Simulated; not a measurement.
# Reading a saddle point

A first-order saddle point of SiH₈O₂, closed shell, PBE0-D4/def2-TZVP, with one imaginary mode of 1199i cm⁻¹:

| atom | x (Å) | y (Å) | z (Å) |
| --- | --- | --- | --- |
| Si1 | -0.5540 | 0.2235 | -1.1264 |
| H2 | -1.0990 | -0.4893 | 0.3300 |
| H3 | -0.8833 | -1.0702 | -1.7915 |
| H4 | -1.7026 | 1.1656 | -1.0055 |
| H5 | 0.2184 | 0.8964 | -2.2595 |
| H6 | 0.9577 | -0.1220 | 0.9483 |
| O7 | 0.9192 | 0.4480 | -0.1276 |
| H8 | -0.4184 | -0.7558 | 1.2205 |
| O9 | 0.5131 | -0.7790 | 1.8214 |
| H10 | 1.6854 | 0.7416 | -0.6282 |
| H11 | 0.3637 | -0.2589 | 2.6186 |

Basis: def2-TZVPP and def2-QZVPP; cores frozen in the correlated methods. Extrapolation: Hartree–Fock as exp(−7.88 √X), correlation as X^−2.97.

(1) Which contacts change along the imaginary mode, and what lies on either side? (Judge from chemistry; the calculation decides.)

(2) Which side is lower, and how far does the saddle lie above each? (Judge from chemistry; the value comes from the calculation.)

T1 diagnostic: at most 0.012.

## Answers

(1) The calculation gives: The step is SiH₄ + H₂O + H₂O → SiH₄O ([OH][SiH3]) + H₂O + H₂, with the molecules in contact on both sides. Shortening one way: Si1–O7, H2–H8, H6–O9; lengthening the same way: Si1–H2, H6–O7, H8–O9.
```
  pair  one side (Å)  saddle (Å)  other side (Å)
Si1–O7          2.99        1.79            1.66
 H2–H8          2.17        1.15            0.75
 H6–O9          1.88        1.18            0.97
Si1–H2          1.49        1.71            3.75
 H6–O7          0.97        1.22            1.93
 H8–O9          0.96        1.11            2.51
```

(2) By the calculation: The side with Si1–O7, H2–H8, H6–O9 short is lower by 52.3 kJ/mol; the saddle lies 204.5 kJ/mol above it and 152.2 kJ/mol above the other (CCSD(T) at an estimated basis limit (MP2 extrapolated from triple and quadruple zeta, plus CCSD(T) − MP2 in triple zeta); electronic energies).

Labels in which every atom is bracketed show which atoms are joined, not bond orders.

For scale, one of the runs: CCSD(T)/def2-TZVPP, 216 basis functions, launched by `dft run in.yaml --threads 4 --pin off --events-out ev --progress --plain --max-ram 9574MiB`. The run took 94 s on 4 CPU threads of an AMD EPYC (shared host), with 3.2 GiB of host memory at its peak.
